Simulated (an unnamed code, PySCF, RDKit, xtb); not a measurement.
# CHBSi: a search for the lowest isomer

Given the formula CHBSi and nothing else, which arrangement of the atoms is the most stable in the gas at 298.15 K, and what are its properties?

The funnel: GFN2-xTB relaxations, single points with a density functional, relaxations at PBE-D3(BJ)/def2-SVP, harmonic vibrations, and a last energy at a higher level. All values are calculated.

3 further runs of the same task are left out: 3 set aside as unsound or not needed.

## Step 1: Candidates

A program enumerates the bonding patterns with one Lewis structure each (two rings at most, one unusual centre or charged pair), with their diastereomers. O–O, O–halogen and N–halogen bonds and N–N–N chains are not drawn. That gives 7 candidates.

```
label        SMILES     spin
 c069      B#C[SiH]  triplet
 c114    B1=[Si]=C1  singlet
 c246      B=C=[Si]  singlet
 c258  [B+]=[Si-]#C  singlet
 c503      B=C=[Si]  triplet
 c794  B=[Si-]#[C+]  singlet
 c830      B#C[SiH]  singlet
```

Candidates are built by distance geometry, with a force field where one applies, in up to four conformers (letters a to d). 6 starts with atoms placed at random are added, to find patterns that the rules miss.

## Step 2: Search with GFN2-xTB

All 13 starts are relaxed the same way. One of them, c616 (atoms placed at random), in full:

Contents of start.xyz:

```xyz
4
c616
C     -0.150170    -0.888680    -0.916490
B      0.756230    -0.113510     0.592750
Si    -0.117350     1.898080    -0.199950
H     -0.214360     0.651260     0.055130
```

On the command line:

```bash
$ xtb start.xyz --gfn 2 --opt
```

What it wrote (excerpt; [...] marks lines left out):

```text
* xtb version 6.7.1
[...]
          :  # basis functions                  19          :
[...]
          :  # electrons                        12          :
[...]
          :  Hamiltonian                  GFN2-xTB          :
[...]
          :  net charge                          0          :
          :  unpaired electrons                  0          :
[...]
   *** convergence criteria satisfied after 23 iterations ***
[...]
   *** GEOMETRY OPTIMIZATION CONVERGED AFTER 43 ITERATIONS ***
[...]
   *** convergence criteria satisfied after 3 iterations ***
[...]
         ::                     SUMMARY                     ::
         :::::::::::::::::::::::::::::::::::::::::::::::::::::
         :: total energy              -5.430114255405 Eh    ::
         :: gradient norm              0.000921580575 Eh/a0 ::
         :: HOMO-LUMO gap              1.790583238315 eV    ::
         ::.................................................::
         :: SCC energy                -5.532140627987 Eh    ::
         :: -> isotropic ES            0.029151110048 Eh    ::
         :: -> anisotropic ES          0.001460974433 Eh    ::
         :: -> anisotropic XC         -0.019844020074 Eh    ::
         :: -> dispersion             -0.002003910345 Eh    ::
         :: repulsion energy           0.102026372583 Eh    ::
         :: add. restraining           0.000000000000 Eh    ::
         :: total charge              -0.000000000000 e     ::
         :::::::::::::::::::::::::::::::::::::::::::::::::::::
[...]
         6        2.0000           -0.2933853              -7.9834 (HOMO)
         7                         -0.2275826              -6.1928 (LUMO)
[...]
     #   Z          covCN         q      C6AA      α(0)
     1   6          1.835    -0.215    37.483     9.891
     2   5          1.860    -0.022    45.296    14.174
     3  14          0.953     0.268   230.127    32.962
     4   1          0.927    -0.031     3.658     2.991
[...]
     #   Z sym  total        # sym  WBO       # sym  WBO       # sym  WBO
 ---------------------------------------------------------------------------
     1   6      3.953 --     2      2.465     4      0.986     3      0.501
     2   5      3.747 --     1      2.465     3      1.275
     3  14      1.782 --     2      1.275     1      0.501
     4   1      0.999 --     1      0.986
 ---------------------------------------------------------------------------
[...]
molecular dipole:
                 x           y           z       tot (Debye)
 q only:        0.741       1.369       0.470
   full:        0.606       1.118       0.384       3.376
molecular quadrupole (traceless):
[...]
          | TOTAL ENERGY               -5.430114255405 Eh   |
          | GRADIENT NORM               0.000921580575 Eh/α |
          | HOMO-LUMO GAP               1.790583238315 eV   |
           -------------------------------------------------
[...]
```

## Step 3: The minima found

12 of the 13 relaxations converged; 6 ended on a minimum already found. 6 distinct structures remain:

```
label             start   SMILES after     spin  energy (kcal/mol)
c246a             drawn       B=C=[Si]  singlet                0.0
 c513            random  [CH][B][Si] ‡  singlet               29.2
 c810  random and drawn       B#C[SiH]  singlet               64.4
c069a             drawn       B#C[SiH]  triplet               78.9
c794a             drawn  [BH][Si][C] ‡  singlet               84.6
c114a  drawn and random  [B][Si][CH] ‡  singlet               99.8
```

‡ marks the bonded skeleton alone, with all bonds drawn single: no Lewis structure was assigned that passes a check against the bond lengths.

GFN2-xTB has no spin polarisation, so it can't rank spin states and is rough for open shells.

## Step 4: Single points on the low minima

A choice of the minima (the low ones first, few conformers of a pattern, up to a cap) and the lowest that fell apart get a single point at r2SCAN-D4/def2-SVP on the tight-binding geometry, and one at HF/STO-3G for comparison. The lowest singlets are also tried as triplets at the same geometry (label ending in t). The first, c246a:

Contents of input.yaml:

```yaml
crystal:
  periodic: [false, false, false]
  atoms:
    - {symbol: C, position_ang: [1.437786, -0.405416, -0.670981]}
    - {symbol: B, position_ang: [0.231090, -0.953534, -0.383343]}
    - {symbol: Si, position_ang: [2.997144, 0.301470, -1.043214]}
    - {symbol: H, position_ang: [-0.794395, -1.418242, -0.138507]}
basis:
  gaussian: {orbitals: def2-SVP}
hamiltonian: {xc: {name: r2SCAN}, dispersion: d4}
scf: {lower_state_search: "off"}
```

On the command line:

```bash
$ dft run input.yaml --threads 1 --pin off --max-ram 2610MiB --events-out events.jsonl --progress --plain --runs-dir runs
```

What it wrote (excerpt; [...] marks lines left out):

```text
Warning: RAYON_NUM_THREADS=1 ignored (pool sized by the plan → 1); use --threads N
Functional definition: r2SCAN
  name "r2SCAN"
[...]
566 factors; their error is unknown
[...]
mean field -9598.12364602 eV, -352.7245381495 hartree, gradient 2.9e-6 eV, S^2 0.000000; 0 other end points of the search recorded, 0 dependent functions left out
reference -9598.12365445 eV, -352.7245384591 hartree; 13, 13 occupied and 38, 38 virtual orbitals, 566 factors
Total energy: -9598.14159482 eV, -352.7251977556 hartree
Checks for a lower state left out: stability, starts, cluster_reference, orbital_swaps, neighbouring_geometries, increment
```

It took 0.89 s on 1 thread of Arm Neoverse V2, shared host.

Relative energies in kcal/mol, each column from its lowest structure that stays in one piece:

```
 label         SMILES     spin  GFN2-xTB  HF/STO-3G  r2SCAN-D4/def2-SVP
 c246a       B=C=[Si]  singlet       0.0        0.0                 0.0
  c513  [CH][B][Si] ‡  singlet      29.2       46.8                38.7
c246at       B=C=[Si]  triplet         –          –                53.3
 c513t  [CH][B][Si] ‡  triplet         –          –                64.8
 c069a       B#C[SiH]  triplet      78.9       64.4                67.4
  c810       B#C[SiH]  singlet      64.4      123.2                92.7
```

‡ marks the bonded skeleton alone, with all bonds drawn single: no Lewis structure was assigned that passes a check against the bond lengths.

## Step 5: Relaxing the best candidates

3 candidates are relaxed at PBE-D3(BJ)/def2-SVP (chosen among the lowest in one piece, with other spins of them); 1 did not finish. The first, c246a:

Contents of geometry.xyz:

```xyz
4

C      1.437786    -0.405416    -0.670981
B      0.231090    -0.953534    -0.383343
Si     2.997144     0.301470    -1.043214
H     -0.794395    -1.418242    -0.138507
```

Contents of input.py:

```python
from pyscf import gto, dft
from pyscf.geomopt.geometric_solver import kernel as optimise

mol = gto.Mole()
mol.atom = 'geometry.xyz'
mol.verbose = 3
mol.max_memory = 1860
mol.charge = 0
mol.basis = 'def2-svp'
mol.build()

calc0 = dft.RKS(mol)
calc0.xc = 'pbe'
calc0 = calc0.density_fit(auxbasis='def2-universal-jkfit')
calc0.max_cycle = 100
calc0.grids.level = 4
calc0.disp = 'd3bj'
calc0.conv_tol = 1e-10
converged, mol_eq = optimise(calc0, maxsteps=100, convergence_set='GAU_TIGHT')
print('converged:', converged)
print(mol_eq.tostring())

calc0.reset(mol_eq)
mol = mol_eq
calc0.kernel()
if not calc0.converged:
    calc0 = calc0.newton().run(calc0.mo_coeff, calc0.mo_occ)
e_tot = calc0.e_tot
print('Final energy', e_tot)
```

On the command line:

```bash
$ OMP_NUM_THREADS=1 python input.py
```

What it wrote:

```text
#|     Arguments passed to driver run_optimizer():      |#
convergence_set           GAU_TIGHT
maxiter                   100
----------------------------------------------------------
Custom engine selected.
Bonds will be generated from interatomic distances less than 1.20 times sum of covalent radii
12 internal coordinates being used (instead of 12 Cartesians)
Internal coordinate system (atoms numbered from 1):
Distance 1-2
Distance 1-3
Distance 2-4
LinearAngleX 2-1-3
LinearAngleY 2-1-3
LinearAngleX 1-2-4
LinearAngleY 1-2-4
Translation-X 1-4
Translation-Y 1-4
Translation-Z 1-4
Rotation-A 1-4
Rotation-B 1-4
Rotation-C 1-4
> ===== Optimization Info: ====
> Job type: Energy minimization
> Maximum number of optimization cycles: 100
> Initial / maximum trust radius (Angstrom): 0.100 / 0.300
> Convergence Criteria:
> Will converge when all 5 criteria are reached:
>  |Delta-E| < 1.00e-06
>  RMS-Grad  < 1.00e-05
>  Max-Grad  < 1.50e-05
>  RMS-Disp  < 4.00e-05
>  Max-Disp  < 6.00e-05
> === End Optimization Info ===

Geometry optimization cycle 1
Cartesian coordinates (Angstrom)
 Atom        New coordinates             dX        dY        dZ
   C   1.437786  -0.405416  -0.670981    0.000000  0.000000  0.000000
   B   0.231090  -0.953534  -0.383343    0.000000  0.000000  0.000000
  Si   2.997144   0.301470  -1.043214    0.000000  0.000000  0.000000
   H  -0.794395  -1.418242  -0.138507    0.000000  0.000000  0.000000

WARN: Mole.unit (angstrom) is changed to Bohr

converged SCF energy = -352.56124659639
--------------- DFRKS_Scanner gradients ---------------
         x                y                z
0 C    -0.0512227758    -0.0232040559     0.0122344499
1 B     0.0050386873     0.0022432077    -0.0012170998
2 Si     0.0261281230     0.0118393437    -0.0062381507
3 H     0.0200548094     0.0091214050    -0.0047761206
----------------------------------------------
cycle 1: E = -352.561246596  dE = -352.561  norm(grad) = 0.0686568
Step    0 : Gradient = 3.433e-02/5.755e-02 (rms/max) Energy = -352.5612465964
Hessian Eigenvalues: 5.00000e-02 5.00000e-02 5.00000e-02 ... 2.85130e-01 3.02852e-01 5.37227e-01

Geometry optimization cycle 2
Cartesian coordinates (Angstrom)
 Atom        New coordinates             dX        dY        dZ
   C   1.470863  -0.390380  -0.678900    0.033077  0.015036 -0.007919
   B   0.239411  -0.949570  -0.385282    0.008321  0.003964 -0.001939
  Si   2.984598   0.295719  -1.040289   -0.012546 -0.005751  0.002925
   H  -0.823197  -1.431486  -0.131704   -0.028802 -0.013244  0.006803
converged SCF energy = -352.564186074529
--------------- DFRKS_Scanner gradients ---------------
         x                y                z
0 C     0.0031747758     0.0014652138    -0.0007473770
1 B    -0.0016466233    -0.0007839205     0.0003797724
2 Si    -0.0016714088    -0.0007624159     0.0003983839
3 H     0.0001426058     0.0000815826    -0.0000278252
----------------------------------------------
cycle 2: E = -352.564186075  dE = -0.00293948  norm(grad) = 0.00445153
Step    1 : Displace = 2.609e-02/3.717e-02 (rms/max) Trust = 1.000e-01 (=) Grad = 2.226e-03/3.576e-03 (rms/max) E (change) = -352.5641860745 (-2.939e-03) Quality = 0.963
Hessian Eigenvalues: 5.00000e-02 5.00000e-02 5.00000e-02 ... 2.80524e-01 3.14546e-01 5.47966e-01

Geometry optimization cycle 3
Cartesian coordinates (Angstrom)
 Atom        New coordinates             dX        dY        dZ
   C   1.469550  -0.390981  -0.678622   -0.001313 -0.000601  0.000278
   B   0.239476  -0.949449  -0.385281    0.000066  0.000121  0.000001
  Si   2.986048   0.296353  -1.040696    0.001450  0.000634 -0.000407
   H  -0.823373  -1.431659  -0.131697   -0.000176 -0.000173  0.000007
converged SCF energy = -352.564193597606
--------------- DFRKS_Scanner gradients ---------------
         x                y                z
0 C    -0.0001378028    -0.0000446049     0.0000404420
1 B    -0.0000604912    -0.0000496162     0.0000066824
2 Si     0.0002125804     0.0000918698    -0.0000512771
3 H    -0.0000149664     0.0000027869     0.0000071276
----------------------------------------------
cycle 3: E = -352.564193598  dE = -7.52308e-06  norm(grad) = 0.000292101
Step    2 : Displace = 1.108e-03/1.623e-03 (rms/max) Trust = 1.414e-01 (+) Grad = 1.461e-04/2.372e-04 (rms/max) E (change) = -352.5641935976 (-7.523e-06) Quality = 0.929
Hessian Eigenvalues: 4.99985e-02 5.00000e-02 5.00000e-02 ... 2.80709e-01 3.54916e-01 5.19688e-01

Geometry optimization cycle 4
Cartesian coordinates (Angstrom)
 Atom        New coordinates             dX        dY        dZ
   C   1.469589  -0.390982  -0.678671    0.000039 -0.000000 -0.000049
   B   0.239588  -0.949356  -0.385309    0.000112  0.000093 -0.000028
  Si   2.985762   0.296222  -1.040679   -0.000286 -0.000131  0.000016
   H  -0.823211  -1.431638  -0.131756    0.000163  0.000021 -0.000059
converged SCF energy = -352.564193685707
--------------- DFRKS_Scanner gradients ---------------
         x                y                z
0 C    -0.0000114194     0.0000084469     0.0000087150
1 B     0.0000177307    -0.0000062376    -0.0000091318
2 Si    -0.0000025490    -0.0000053160     0.0000002172
3 H    -0.0000044465     0.0000035427     0.0000031709
----------------------------------------------
cycle 4: E = -352.564193686  dE = -8.81016e-08  norm(grad) = 2.81347e-05
Step    3 : Displace = 1.939e-04/3.215e-04 (rms/max) Trust = 2.000e-01 (+) Grad = 1.407e-05/2.090e-05 (rms/max) E (change) = -352.5641936857 (-8.810e-08) Quality = 0.978
Hessian Eigenvalues: 4.98637e-02 5.00000e-02 5.00000e-02 ... 2.80310e-01 3.64914e-01 5.31992e-01

Geometry optimization cycle 5
Cartesian coordinates (Angstrom)
 Atom        New coordinates             dX        dY        dZ
   C   1.469603  -0.391001  -0.678718    0.000014 -0.000020 -0.000048
   B   0.239583  -0.949341  -0.385318   -0.000005  0.000015 -0.000009
  Si   2.985764   0.296233  -1.040731    0.000003  0.000011 -0.000051
   H  -0.823193  -1.431663  -0.131772    0.000017 -0.000024 -0.000017
converged SCF energy = -352.564193687155
--------------- DFRKS_Scanner gradients ---------------
         x                y                z
0 C    -0.0000029697     0.0000095796     0.0000057077
1 B     0.0000032437    -0.0000079964    -0.0000039240
2 Si    -0.0000012424    -0.0000044409     0.0000000080
3 H     0.0000002844     0.0000032929     0.0000011770
----------------------------------------------
cycle 5: E = -352.564193687  dE = -1.44746e-09  norm(grad) = 1.60188e-05
Step    4 : Displace = 2.057e-05/3.096e-05 (rms/max) Trust = 2.828e-01 (+) Grad = 8.009e-06/1.154e-05 (rms/max) E (change) = -352.5641936872 (-1.447e-09) Quality = 1.352
Hessian Eigenvalues: 4.98637e-02 5.00000e-02 5.00000e-02 ... 2.80310e-01 3.64914e-01 5.31992e-01
Converged! =D

converged: True
C           1.46960266       -0.39100117       -0.67871849
B           0.23958268       -0.94934127       -0.38531799
Si          2.98576442        0.29623279       -1.04073062
H          -0.82319336       -1.43166261       -0.13177246
converged SCF energy = -352.564193687221
Final energy -352.5641936872206
```

Energy change by step (eV): 0.0000, -0.0800, -0.0802, -0.0802, -0.0802.

After the run. Bond lengths: C1–B2 1.382 Å, C1–Si3 1.704 Å, B2–H4 1.194 Å. Angles: B2–C1–Si3 180.0°, C1–B2–H4 180.0°.

## Step 6: Ranking at PBE-D3(BJ)/def2-SVP

```
 label     spin  r2SCAN-D4/def2-SVP (kcal/mol)  PBE-D3(BJ)/def2-SVP, relaxed (kcal/mol)
 c246a  singlet                            0.0                                      0.0
c246at  triplet                           53.3                                     56.2
```

c246a: Bond lengths: C1–B2 1.382 Å, C1–Si3 1.704 Å, B2–H4 1.194 Å. Angles: B2–C1–Si3 180.0°, C1–B2–H4 180.0°.

c246at: Bond lengths: C1–B2 1.415 Å, C1–Si3 1.820 Å, B2–H4 1.193 Å. Angles: B2–C1–Si3 180.0°, C1–B2–H4 180.0°.

## Step 7: Vibrations and thermal terms

The lowest few in one piece go on as finalists. Harmonic vibrations at PBE-D3(BJ)/def2-SVP test each finalist and give the zero-point energy and the thermal terms. The first, c246a:

Contents of input.yaml:

```yaml
basis:
  gaussian:
    orbitals: def2-SVP
crystal:
  periodic: [false, false, false]
  atoms:
    - {symbol: C, position_ang: [0.000000, 0.000000, -0.563848]}
    - {symbol: B, position_ang: [0.000000, 0.000000, 0.818461]}
    - {symbol: Si, position_ang: [0.000000, 0.000000, -2.267399]}
    - {symbol: H, position_ang: [0.000000, 0.000000, 2.012786]}
hamiltonian:
  xc: {name: PBE}
  dispersion: d3bj
scf:
  lower_state_search: off
phonons: {}
```

On the command line:

```bash
$ dft run input.yaml --threads 1 --pin off --max-ram 2610MiB --events-out events.jsonl --progress --plain --runs-dir runs
```

What it wrote (excerpt; [...] marks lines left out):

```text
Warning: RAYON_NUM_THREADS=1 ignored (pool sized by the plan → 1); use --threads N
Functional definition: PBE
  name "PBE"
[...]
566 factors; their error is unknown
[...]
mean field -9593.68041433 eV, -352.5612523964 hartree, gradient 3.7e-6 eV, S^2 0.000000; 0 other end points of the search recorded, 0 dependent functions left out
[...]
reference -9593.68044472 eV, -352.5612535132 hartree; 13, 13 occupied and 38, 38 virtual orbitals, 566 factors
[...]
566 factors; their error is unknown
mean field -9593.68040857 eV, -352.5612521848 hartree, gradient 2.6e-6 eV, S^2 0.000000; 0 other end points of the search recorded, 0 dependent functions left out
[...]
reference -9593.68043896 eV, -352.5612533017 hartree; 13, 13 occupied and 38, 38 virtual orbitals, 566 factors
[...]
566 factors; their error is unknown
[...]
566 factors; their error is unknown
mean field -9593.68032799 eV, -352.5612492236 hartree, gradient 5.9e-7 eV, S^2 0.000000; 0 other end points of the search recorded, 0 dependent functions left out
[...]
reference -9593.68035838 eV, -352.5612503402 hartree; 13, 13 occupied and 38, 38 virtual orbitals, 566 factors
Total energy: -9593.75966934 eV, -352.5641649643 hartree
Atom 0 at     0.000000     0.000000    -0.563848 Å, force     0.000000     0.000000     0.000364 eV/Å
Atom 1 at     0.000000     0.000000     0.818461 Å, force    -0.000000    -0.000000    -0.000070 eV/Å
Atom 2 at     0.000000     0.000000    -2.267399 Å, force    -0.000000     0.000000    -0.000462 eV/Å
Atom 3 at     0.000000     0.000000     2.012786 Å, force     0.000000     0.000000     0.000168 eV/Å
Dipole moment:     0.000000     0.000000     0.061671 e Å
Vibrations: 137.69 137.69 729.64 729.64 776.92 1691.37 2765.05 cm⁻¹, zero-point energy 0.431960 eV
Checks for a lower state left out: stability, starts, cluster_reference, orbital_swaps, neighbouring_geometries, increment
```

Run time: 11 s. Hardware: 1 thread of Arm Neoverse V2, shared host.

## Step 8: Thermal terms of the finalists

At 298.15 K and 1 atm, ideal gas, rigid rotor and harmonic oscillator:

```
 label    SMILES     spin  point group  lowest mode (cm⁻¹)  zero-point (kcal/mol)  G − E (kcal/mol)
 c246a  B=C=[Si]  singlet          C∞v                 138                   10.0              -4.9
c246at  B=C=[Si]  triplet          C∞v                 184                    9.1              -6.3
```

## Step 9: The final energy

Single points at CCSD(T)/def2-TZVPP on the refined geometries decide the order.

c246a, CCSD(T)/def2-TZVPP:

Contents of input.yaml:

```yaml
crystal:
  periodic: [false, false, false]
  atoms:
    - symbol: C
      position_ang: [0.000000, 0.000000, -0.563848]
    - symbol: B
      position_ang: [0.000000, 0.000000, 0.818461]
    - symbol: Si
      position_ang: [0.000000, 0.000000, -2.267399]
    - symbol: H
      position_ang: [0.000000, 0.000000, 2.012786]
basis:
  gaussian: {orbitals: def2-TZVPP}
correlation: {method: ccsd_t, frozen_orbitals: {C: 1, H: 0, Si: 5, B: 1}}
magnetization: {spin_polarized: false, initial_magnetization: 0}
```

On the command line:

```bash
$ dft run input.yaml --threads 1 --pin off --max-ram 2610MiB --events-out events.jsonl --progress --plain --runs-dir runs
```

What it wrote (excerpt; [...] marks lines left out):

```text
Warning: RAYON_NUM_THREADS=1 ignored (pool sized by the plan → 1); use --threads N
Functional definition: HF
  name "HF"
[...]
714 factors; integrals over basis functions are off by at most 1.3e-3 eV
[...]
mean field -9578.07117849 eV, -351.9876235596 hartree, gradient 3.9e-6 eV, S^2 0.000000; 0 other end points of the search recorded, 0 dependent functions left out
7 core orbitals not correlated: weight in the atoms' cores, before any rotation towards them, 1.000 or more for the frozen orbitals, at most 0.000 for the correlated occupied ones
reference -9578.07117849 eV, -351.9876235596 hartree; 6, 6 occupied and 105, 105 virtual orbitals, 714 factors
second order -9.14786887 eV of doubles, -0.00000000 eV of singles
cycle   1  -9.15072791 eV  change   -2.9e-3 eV  update   1.1e-1
[...]
cycle  10  -9.59688920 eV  change    7.9e-6 eV  update   6.5e-6
perturbative correction -0.68137626 eV, -0.0250401159 hartree
Total energy: -9588.34944395 eV, -352.3653428483 hartree
```

Run time: 3.6 s. Hardware: 1 thread of Arm Neoverse V2, shared host.

[end of part 1 of 2]
